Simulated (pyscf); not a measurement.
**Substitution at Si: `[OH][SiH2][OH]` + `[NH2]` [doublet] → `[NH2][SiH]([OH])[OH]` + `[H]` [doublet]**

Gas phase, doublet surface, charge 0. Bonds broken: Si1–H5. Bonds formed: Si1–N8. Structures and frequencies: ωB97X-D3(BJ)/def2-SVP in PySCF.

Transition state (Å):

```xyz
10

Si    -0.4817    -0.1889    -0.2510
O      0.8969    -0.9474     0.3229
O     -1.9329    -0.9800    -0.0728
H     -0.3350    -0.2059    -1.7440
H     -0.4451     1.3036     0.0399
H      1.3588    -1.4379    -0.3646
H     -2.1728    -1.0838     0.8547
N     -0.6750     0.4282     1.9267
H     -1.2575     1.2438     2.1604
H      0.2714     0.6457     2.2676
```

One imaginary mode, 216i cm⁻¹; descent along it reached the two sides named, in the forms told below.

```
bond    change  reactant side (Å)  saddle  product side
------  ------  -----------------  ------  ------------
Si1–H5  breaks              1.487   1.521           3.8
Si1–N8   forms                3.3   2.272         1.716
```

Electronic energies relative to the separated reactants (kcal/mol):

| level | barrier | reaction energy | reverse barrier |
|---|---|---|---|
| ωB97X-D3(BJ)/def2-TZVP | -2.6 | -18.8 | 16.2 |
| PBE/def2-TZVP | -6.7 | -19.1 | 12.4 |
| r²SCAN/def2-TZVP | -5.1 | -16.5 | 11.3 |
| B3LYP-D3(BJ)/def2-TZVP | -2.8 | -15.0 | 12.2 |
| PBE0-D3(BJ)/def2-TZVP | -4.4 | -19.2 | 14.8 |
| M06-2X/def2-TZVP | -2.4 | -22.0 | 19.6 |
| ωB97M-D3(BJ)/def2-TZVP | -2.5 | -18.8 | 16.3 |
| HF/def2-TZVP | 11.0 | -9.3 | 20.3 |

With ωB97M-D3(BJ)/def2-TZVP energies and thermal terms (ideal gas, 1 atm, RRHO with modes under 100 cm⁻¹ raised to 100, one conformer, R ln 2 for rigid chiral ones), in kcal/mol:

```tsv
T (K)	ΔH‡	ΔG‡	ΔH	ΔG
298	-0.8	9.9	-19.5	-16.7
600	-0.8	20.8	-18.2	-14.3
900	-0.4	31.5	-17.0	-12.6
1200	0.1	42.0	-15.8	-11.3
```

On the reactant side the descent ends in a complex, 7.6 kcal/mol under the separated species and 5.0 kcal/mol under the saddle at ωB97X-D3(BJ)/def2-TZVP. At ωB97X-D3(BJ), PBE, r²SCAN, B3LYP-D3(BJ), PBE0-D3(BJ), M06-2X, ωB97M-D3(BJ) the saddle lies under the separated reactants, which points to a path from their complex (located at ωB97X-D3(BJ) alone). This is the saddle that the search found; another between the same sides may lie lower. The angle at the attacked Si is 63° (front-side attack).
